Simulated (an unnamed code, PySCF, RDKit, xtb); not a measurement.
# Which structure has the formula CH4NS−?, part 2 of 2

Only the formula CH4NS− is given (charge -1). Aim: find the structure of lowest free energy at 400 K, then its properties.

xtb, the unnamed code and PySCF; isolated molecules. Earlier steps stand in the parts before.

## (12) The ranking

Energies in kcal/mol from c035a; G adds the thermal terms to the CCSD(T)/def2-SVPD + MP2/def2-TZVPPD - MP2/def2-SVPD energy. The columns left of the relaxed level are at the tight-binding geometries.

```csv
label,SMILES,spin,GFN2-xTB,HF/STO-3G,r2SCAN-D4/def2-SVPD,PBE0-D3(BJ)/def2-SVPD,HF/def2-SVPD,MP2/def2-SVPD,CCSD(T)/def2-SVPD + MP2/def2-TZVPPD - MP2/def2-SVPD,G,share at equilibrium,T1
c035a,NC[S-],singlet,0.0,0.0,0.0,0.0,0.0,0.0,0.0,0.0,100.0 %,0.014
c730a,CN[S-],singlet,8.2,8.1,19.5,19.5,18.7,20.0,18.2,16.8,< 0.1 %,0.014
c218a,CS[NH-],singlet,32.1,34.0,43.3,43.5,50.6,45.1,34.8,30.6,< 0.1 %,0.018
```

Lowest found: c035a, `NC[S-]`, a singlet of point group Cs. Bond lengths: C1–N2 1.467 Å, C1–S3 1.823 Å, N2–H4 1.020 Å, N2–H5 1.020 Å, C1–H6 1.104 Å, C1–H7 1.104 Å. Angles: N2–C1–S3 115.5°, C1–N2–H4 105.7°, C1–N2–H5 105.7°, N2–C1–H6 107.0°, N2–C1–H7 107.0°, S3–C1–H6 110.2°, S3–C1–H7 110.2°, H4–N2–H5 102.5°, H6–C1–H7 106.4°.

```xyz
7

C     0.4499   -0.0952    0.2200
N    -0.0208    0.8658    1.2239
S    -0.0232   -1.8316    0.5114
H     0.3041    0.5084    2.1227
H    -1.0305    0.7311    1.2837
H     1.5487   -0.0020    0.1743
H     0.0668    0.2454   -0.7574
```

## (13) Density, orbitals and dipole (PBE0/def2-TZVPD)

Contents of input.yaml:

```yaml
crystal:
  periodic: [false, false, false]
  atoms:
    - {symbol: C, position_ang: [0.449910, -0.095174, 0.220016]}
    - {symbol: N, position_ang: [-0.020807, 0.865763, 1.223869]}
    - {symbol: S, position_ang: [-0.023176, -1.831572, 0.511431]}
    - {symbol: H, position_ang: [0.304054, 0.508419, 2.122683]}
    - {symbol: H, position_ang: [-1.030456, 0.731131, 1.283709]}
    - {symbol: H, position_ang: [1.548684, -0.001956, 0.174338]}
    - {symbol: H, position_ang: [0.066763, 0.245428, -0.757363]}
basis:
  gaussian: {orbitals: def2-TZVPD}
total_charge: -1
hamiltonian: {xc: pbe0}
output: {forces: true, orbitals: {seedname: orbitals}}
```

Command:

```
$ dft run input.yaml --threads 1 --pin off --max-ram 2610MiB --events-out events.jsonl --progress --plain --runs-dir runs
```

The program printed, cut to the lines that bear on the results:

```text
Warning: RAYON_NUM_THREADS=1 ignored (pool sized by the plan → 1); use --threads N
Functional definition: PBE0
  name "PBE0"
[...]
872 factors; their error is unknown
[...]
mean field -13422.85677155 eV, -493.2808880154 hartree, gradient 5.0e-5 eV, S^2 0.000000; 0 other end points of the search recorded, 0 dependent functions left out
[...]
reference -13422.85680998 eV, -493.2808894275 hartree; 17, 17 occupied and 139, 139 virtual orbitals, 872 factors
Total energy: -13422.85680998 eV, -493.2808894275 hartree
Atom 0 at     0.449910    -0.095174     0.220016 Å, force     0.109487    -0.172103    -0.219805 eV/Å
Atom 1 at    -0.020807     0.865763     1.223869 Å, force    -0.090467     0.061271     0.160087 eV/Å
Atom 2 at    -0.023176    -1.831572     0.511431 Å, force     0.063101     0.201312    -0.046896 eV/Å
Atom 3 at     0.304054     0.508419     2.122683 Å, force    -0.030484     0.019438    -0.105680 eV/Å
Atom 4 at    -1.030456     0.731131     1.283709 Å, force     0.110299    -0.004006    -0.017162 eV/Å
Atom 5 at     1.548684    -0.001956     0.174338 Å, force    -0.227595    -0.028483     0.022528 eV/Å
Atom 6 at     0.066763     0.245428    -0.757363 Å, force     0.065659    -0.077430     0.206928 eV/Å
Dipole moment:     0.054452     0.705635     0.100781 e Å
```

It took 4.8 s on 1 thread of Arm Neoverse V1, shared host.

## (14) Frequencies after a tight-binding relaxation (GFN2-xTB)

Contents of start.xyz:

```xyz
7
c035a
C      0.449910    -0.095174     0.220016
N     -0.020807     0.865763     1.223869
S     -0.023176    -1.831572     0.511431
H      0.304054     0.508419     2.122683
H     -1.030456     0.731131     1.283709
H      1.548684    -0.001956     0.174338
H      0.066763     0.245428    -0.757363
```

Command:

```
$ xtb start.xyz --gfn 2 --ohess tight --chrg -1
```

The program printed, cut to the lines that bear on the results:

```text
* xtb version 6.7.1
[...]
          :  # basis functions                  22          :
[...]
          :  # electrons                        20          :
[...]
          :  Hamiltonian                  GFN2-xTB          :
[...]
          :  net charge                         -1          :
          :  unpaired electrons                  0          :
[...]
   *** convergence criteria satisfied after 10 iterations ***
[...]
   *** GEOMETRY OPTIMIZATION CONVERGED AFTER 5 ITERATIONS ***
[...]
   *** convergence criteria satisfied after 3 iterations ***
[...]
         ::                     SUMMARY                     ::
         :::::::::::::::::::::::::::::::::::::::::::::::::::::
         :: total energy             -10.532235239859 Eh    ::
         :: gradient norm              0.000313678186 Eh/a0 ::
         :: HOMO-LUMO gap              4.325283715844 eV    ::
         ::.................................................::
         :: SCC energy               -10.616281544218 Eh    ::
         :: -> isotropic ES            0.157185854598 Eh    ::
         :: -> anisotropic ES         -0.001539610448 Eh    ::
         :: -> anisotropic XC          0.011281670705 Eh    ::
         :: -> dispersion             -0.003455321759 Eh    ::
         :: repulsion energy           0.084046304359 Eh    ::
         :: add. restraining           0.000000000000 Eh    ::
         :: total charge              -1.000000000000 e     ::
         :::::::::::::::::::::::::::::::::::::::::::::::::::::
[...]
        10        2.0000           -0.0962911              -2.6202 (HOMO)
        11                          0.0626602               1.7051 (LUMO)
[...]
     #   Z          covCN         q      C6AA      α(0)
     1   6          3.723     0.145    18.344     6.116
     2   7          2.641    -0.374    29.671     8.090
     3  16          0.986    -0.930   184.313    22.962
     4   1          0.860     0.123     1.600     1.982
     5   1          0.860     0.123     1.600     1.982
     6   1          0.923    -0.043     3.925     3.098
     7   1          0.923    -0.043     3.925     3.098
[...]
          | TOTAL ENERGY              -10.532235239859 Eh   |
          | TOTAL ENTHALPY            -10.474292854383 Eh   |
          | TOTAL FREE ENERGY         -10.505203154440 Eh   |
          | GRADIENT NORM               0.000313695277 Eh/α |
[...]
```

## (15) Electronic excitations (TD-CAM-B3LYP/def2-SVPD)

An in-house driver calls PySCF's response routines at TD-CAM-B3LYP/def2-SVPD; it has no typed input.

The program printed:

```text
coarse grid: 6256 points
cycle   1  E = -493.1307817514  dE =  6.044e-02  |g| = 4.636e-01  |ddm| = 3.028e+00
cycle   2  E = -493.1489135601  dE = -1.813e-02  |g| = 4.714e-01  |ddm| = 2.790e+00
cycle   3  E = -493.2150349021  dE = -6.612e-02  |g| = 2.521e-02  |ddm| = 1.003e+00
cycle   4  E = -493.2152122160  dE = -1.773e-04  |g| = 1.398e-02  |ddm| = 9.395e-02
cycle   5  E = -493.2152630827  dE = -5.087e-05  |g| = 5.206e-03  |ddm| = 6.539e-02
cycle   6  E = -493.2152713576  dE = -8.275e-06  |g| = 1.355e-03  |ddm| = 1.256e-02
final grid: 55440 points
cycle   7  E = -493.2638553278  dE = -1.164e-05  |g| = 3.586e-03  |ddm| = 2.104e-02
cycle   8  E = -493.2638542316  dE =  1.096e-06  |g| = 4.267e-03  |ddm| = 1.771e-02
cycle   9  E = -493.2638585756  dE = -4.344e-06  |g| = 1.628e-04  |ddm| = 9.665e-03
cycle  10  E = -493.2638585862  dE = -1.064e-08  |g| = 1.081e-04  |ddm| = 5.670e-04
cycle  11  E = -493.2638585902  dE = -4.010e-09  |g| = 2.563e-05  |ddm| = 2.295e-04
cycle  12  E = -493.2638585905  dE = -3.076e-10  |g| = 9.144e-06  |ddm| = 8.296e-05
converged SCF energy = -493.2638585905

Static polarisability (au): isotropic 65.590, principal 60.209 61.239 75.322

Singlet excitations
state   eV       nm        f      main configurations
  1   3.9947    310.4   0.01440   H->L 0.97
  2   4.1236    300.7   0.04129   H-1->L 0.96
  3   4.4207    280.5   0.07278   H->L+1 0.82, H->L+2 0.15
  4   4.5628    271.7   0.09911   H-1->L+1 0.78, H-1->L+2 0.18
  5   4.6617    266.0   0.00020   H->L+2 0.81, H->L+1 0.16
  6   4.7406    261.5   0.00718   H->L+3 0.58, H-1->L+2 0.37
  7   4.8287    256.8   0.00347   H-1->L+3 0.99
  8   5.2092    238.0   0.02428   H-1->L+2 0.41, H->L+3 0.36, H-1->L+1 0.16

Triplet excitations (Tamm-Dancoff, eV): 3.8199 3.9286 4.1828
```

The roots found:

```csv
excited state,energy (eV),strength
1,3.995,0.0144
2,4.124,0.0413
3,4.421,0.0728
4,4.563,0.0991
5,4.662,0.0002
6,4.741,0.0072
7,4.829,0.0035
8,5.209,0.0243
```

## (16) NMR shieldings (GIAO PBE0/pcSseg-1)

An in-house driver calls PySCF's response routines at GIAO PBE0/pcSseg-1; it has no typed input.

The program printed:

```text
coarse grid: 6256 points
cycle   1  E = -493.0965001352  dE =  9.190e-02  |g| = 4.738e-01  |ddm| = 2.242e+00
cycle   2  E = -493.1037418386  dE = -7.242e-03  |g| = 5.076e-01  |ddm| = 1.649e+00
cycle   3  E = -493.1725868064  dE = -6.884e-02  |g| = 3.517e-02  |ddm| = 8.236e-01
cycle   4  E = -493.1727005883  dE = -1.138e-04  |g| = 2.565e-02  |ddm| = 4.961e-02
cycle   5  E = -493.1728611158  dE = -1.605e-04  |g| = 3.984e-03  |ddm| = 2.582e-02
cycle   6  E = -493.1728651120  dE = -3.996e-06  |g| = 1.381e-03  |ddm| = 6.532e-03
final grid: 55440 points
cycle   7  E = -493.1898662132  dE = -7.381e-06  |g| = 8.756e-03  |ddm| = 1.724e-02
cycle   8  E = -493.1898453864  dE =  2.083e-05  |g| = 1.269e-02  |ddm| = 2.017e-02
cycle   9  E = -493.1898841192  dE = -3.873e-05  |g| = 3.650e-04  |ddm| = 1.290e-02
cycle  10  E = -493.1898841544  dE = -3.517e-08  |g| = 7.954e-05  |ddm| = 6.337e-04
cycle  11  E = -493.1898841557  dE = -1.295e-09  |g| = 4.213e-05  |ddm| = 1.076e-04
cycle  12  E = -493.1898841561  dE = -4.025e-10  |g| = 8.929e-06  |ddm| = 4.022e-05
converged SCF energy = -493.1898841561

GIAO shielding tensors (ppm)
atom      isotropic    diamagn.    paramagn.     s11        s22        s33       span
  0 C      128.632     242.841    -114.209     92.544    142.923    150.431     57.886
  1 N      172.686     315.866    -143.180    131.407    150.851    235.799    104.392
  2 S      549.404    1057.571    -508.167    227.348    529.798    891.066    663.718
  3 H       31.831      32.112      -0.281     27.662     30.944     36.887      9.225
  4 H       31.831      32.324      -0.493     27.662     30.945     36.887      9.225
  5 H       27.492      30.032      -2.541     20.061     27.827     34.586     14.525
  6 H       27.492      30.433      -2.942     20.061     27.827     34.587     14.526
```

Isotropic shieldings, averaged over atoms that the bond graph makes equivalent (absolute, not shifts):

```csv
atoms,shielding (ppm)
C1,128.6
N2,172.7
S3,549.4
"H4, H5",31.83
"H6, H7",27.49
```

## (17) One electron fewer at the same geometry (PBE0/def2-TZVPD)

input.yaml: that of step 13 with these lines changed.

```diff
@@ -4,3 +4,3 @@
     - {symbol: C, position_ang: [0.449910, -0.095174, 0.220016]}
-    - {symbol: N, position_ang: [-0.020807, 0.865763, 1.223869]}
+    - {symbol: "N", position_ang: [-0.020807, 0.865763, 1.223869]}
     - {symbol: S, position_ang: [-0.023176, -1.831572, 0.511431]}
@@ -12,4 +12,3 @@
   gaussian: {orbitals: def2-TZVPD}
-total_charge: -1
+magnetization: {spin_polarized: true, initial_magnetization: 1}
 hamiltonian: {xc: pbe0}
-output: {forces: true, orbitals: {seedname: orbitals}}
```

Command:

```
$ dft run input.yaml --threads 1 --pin off --max-ram 2610MiB --events-out events.jsonl --progress --plain --runs-dir runs
```

The program printed:

```text
Warning: RAYON_NUM_THREADS=1 ignored (pool sized by the plan → 1); use --threads N
Functional definition: PBE0
  name "PBE0"
  parameter a = 0.25
  parameter kappa = 0.804
  parameter beta = 0.06672455060314922
  exchange = (1 - a)*pbe_x(kappa = kappa, mu = beta*pi^2/3) + a*exact_x
  correlation = pbe_c(beta = beta)
872 factors; their error is unknown
mean field evaluation 1: about -13414.4654 eV, gradient 3.9e1 eV
mean field evaluation 2: about -13390.8600 eV, gradient 7.2e1 eV
mean field evaluation 4: about -13420.6787 eV, gradient 4.6e0 eV
mean field evaluation 8: about -13420.7936 eV, gradient 1.6e-1 eV
mean field evaluation 16: about -13420.8132 eV, gradient 1.2e-4 eV
mean field evaluation 32: about -13420.8132 eV, gradient 7.7e-6 eV
mean field -13420.81316467 eV, -493.2057868478 hartree, gradient 7.7e-6 eV, S^2 0.755617; 2 other end points of the search recorded, 0 dependent functions left out
reference -13420.81320690 eV, -493.2057883997 hartree; 17, 16 occupied and 139, 140 virtual orbitals, 872 factors
Total energy: -13420.81320690 eV, -493.2057883997 hartree
```

It took 21 s on 1 thread of Arm Neoverse V1, shared host.

Difference from the parent: 2.04 eV.

## (18) The triplet at the same geometry (PBE0/def2-TZVPD)

Contents of input.yaml:

```yaml
crystal:
  periodic: [false, false, false]
  atoms:
    - {symbol: C, position_ang: [0.449910, -0.095174, 0.220016]}
    - {symbol: N, position_ang: [-0.020807, 0.865763, 1.223869]}
    - {symbol: S, position_ang: [-0.023176, -1.831572, 0.511431]}
    - {symbol: H, position_ang: [0.304054, 0.508419, 2.122683]}
    - {symbol: H, position_ang: [-1.030456, 0.731131, 1.283709]}
    - {symbol: H, position_ang: [1.548684, -0.001956, 0.174338]}
    - {symbol: H, position_ang: [0.066763, 0.245428, -0.757363]}
basis:
  gaussian:
    orbitals: def2-TZVPD
total_charge: -1
magnetization:
  spin_polarized: true
  initial_magnetization: 2
hamiltonian:
  xc: {name: PBE0}
```

Command:

```
$ dft run input.yaml --threads 1 --pin off --max-ram 2610MiB --events-out events.jsonl --progress --plain --runs-dir runs
```

The program printed:

```text
Warning: RAYON_NUM_THREADS=1 ignored (pool sized by the plan → 1); use --threads N
Functional definition: PBE0
  name "PBE0"
  parameter a = 0.25
  parameter kappa = 0.804
  parameter beta = 0.06672455060314922
  exchange = (1 - a)*pbe_x(kappa = kappa, mu = beta*pi^2/3) + a*exact_x
  correlation = pbe_c(beta = beta)
872 factors; their error is unknown
mean field evaluation 1: about -13417.8829 eV, gradient 1.9e1 eV
mean field evaluation 2: about -13416.3689 eV, gradient 2.7e1 eV
mean field evaluation 4: about -13419.5789 eV, gradient 1.3e0 eV
mean field evaluation 8: about -13419.5952 eV, gradient 7.5e-2 eV
mean field evaluation 16: about -13419.6152 eV, gradient 2.7e-3 eV
mean field evaluation 32: about -13419.6152 eV, gradient 2.6e-4 eV
mean field evaluation 64: about -13419.4751 eV, gradient 3.0e0 eV
mean field -13419.61515648 eV, -493.1617608589 hartree, gradient 8.6e-6 eV, S^2 2.005433; 9 other end points of the search recorded, 0 dependent functions left out
reference -13419.61519003 eV, -493.1617620917 hartree; 18, 16 occupied and 138, 140 virtual orbitals, 872 factors
Total energy: -13419.61519003 eV, -493.1617620917 hartree
```

Wall time 59 s (1 thread of Arm Neoverse V1, shared host).

It lies 3.24 eV above the singlet.

## (19) Stability of the closed-shell solution (PBE0/def2-SVP)

Contents of input.py:

```python
from pyscf import gto, dft

mol = gto.Mole()
mol.atom = '''
C      0.449910    -0.095174     0.220016
N     -0.020807     0.865763     1.223869
S     -0.023176    -1.831572     0.511431
H      0.304054     0.508419     2.122683
H     -1.030456     0.731131     1.283709
H      1.548684    -0.001956     0.174338
H      0.066763     0.245428    -0.757363
'''
mol.verbose = 3
mol.max_memory = 1860
mol.charge = -1
mol.basis = 'def2-svp'
mol.spin = 0
mol.build()

mf = dft.RKS(mol)
mf.xc = 'pbe0'
mf = mf.density_fit(auxbasis='def2-universal-jkfit')
mf.max_cycle = 100
mf.grids.level = 3
mf.kernel()
if not mf.converged:
    mf = mf.newton().run(mf.mo_coeff, mf.mo_occ)

etot = mf.e_tot
print('E(%s) = %.9f' % ('PBE0', etot))
mo_i, mo_e, stable_i, stable_e = mf.stability(internal=True, external=True, return_status=True)
print('stable: internal', stable_i, 'external', stable_e)
```

Command:

```
$ OMP_NUM_THREADS=1 python input.py
```

The program printed:

```text
converged SCF energy = -493.007424862894
E(PBE0) = -493.007424863
<class 'pyscf.df.df_jk.DFRKS'> wavefunction is stable in the internal stability analysis
<class 'pyscf.df.df_jk.DFRKS'> wavefunction is stable in the real -> complex stability analysis
<class 'pyscf.df.df_jk.DFRKS'> wavefunction is stable in the RHF/RKS -> UHF/UKS stability analysis
stable: internal True external True
```

## (20) Summary of results

This closing draws on all 2 parts.

| quantity | value |
| --- | --- |
| lowest structure found | NC[S-], singlet, Cs |
| next finalist | CN[S-], singlet, 16.8 kcal/mol higher in G |
| share at equilibrium, among the finalists | 100.0 % |
| funnel | 19 starts, 18 minima at GFN2-xTB, 8 screening runs, 3 relaxed, 3 ranked |
| harmonic wavenumbers, lowest and highest (PBE0-D3(BJ)/def2-SVPD) | 285 and 3556 cm⁻¹ |
| rotational constants, same geometry | 1.159, 0.1858, 0.1693 cm⁻¹ |
| HOMO energy (PBE0/def2-TZVPD) | -0.09 eV |
| LUMO energy (PBE0/def2-TZVPD) | 4.27 eV |
| HOMO–LUMO gap (to an unbound level, set by the basis) (PBE0/def2-TZVPD) | 4.36 eV |
| lowest excitation (TD-CAM-B3LYP/def2-SVPD) | 3.99 eV (f = 0.014) |
| strongest of the states computed, same level | 4.56 eV (f = 0.099) |
| lowest triplet excitation, same level, Tamm-Dancoff | 3.82 eV |
| vertical detachment energy | 2.04 eV |
| vertical triplet less singlet | +3.24 eV |

What this shows: `NC[S-]` comes out lowest. Among the finalists first place is clear (16.8 kcal/mol); structures outside the list aren't covered. GFN2-xTB, HF/STO-3G, r2SCAN-D4/def2-SVPD, PBE0-D3(BJ)/def2-SVPD, HF/def2-SVPD and MP2/def2-SVPD already put its bonding pattern lowest among the structures in one piece. In an anion, excitations above the detachment energy lie in the continuum and hang on the basis, so they needn't be bound states. The search is not exhaustive (a finite list of starts, one conformer a finalist), so a lower isomer can't be ruled out. Patterns outside the rules of the enumeration were met only by chance.
